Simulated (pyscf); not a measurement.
PySCF, gas phase, ωB97X-D3(BJ)/def2-SVP geometries.

**Question.** For `[CH3][CH]([Cl])[Cl]` + `[F][C][F]` [singlet] → `[F][CH]([F])[CH2][CH]([Cl])[Cl]`, an insertion (singlet surface; C–H broken, C–C, C–H formed), PBE/def2-TZVP gives ΔE‡ = 252.2 kJ/mol and ΔE = -243.3 kJ/mol (zero: the separated reactants). In which direction and how far do r²SCAN/def2-TZVP, PBE0-D3(BJ)/def2-TZVP, ωB97M-D3(BJ)/def2-TZVP move these?

**Answer.** r²SCAN: ΔE‡ = 261.2 kJ/mol, ΔE = -256.4 kJ/mol; PBE0-D3(BJ): ΔE‡ = 259.7 kJ/mol, ΔE = -265.6 kJ/mol; ωB97M-D3(BJ): ΔE‡ = 292.1 kJ/mol, ΔE = -238.5 kJ/mol. PBE's barrier lies under all of them, by 7.5 to 40.0 kJ/mol. Its reaction energy lies among theirs. On the product side the descent ends in a point that may be a rotor saddle (no frequency run), 24.5 kJ/mol over the lowest minimum found and 515.2 kJ/mol under the saddle at ωB97X-D3(BJ)/def2-TZVP. From the product side, F–C•(F)–CH₂–CH(Cl)–Cl + H• lies, by one bond made or cut, 76.2 kJ/mol under this saddle at ωB97M-D3(BJ)/def2-TZVP. One saddle was located; it need not be the lowest between these sides.
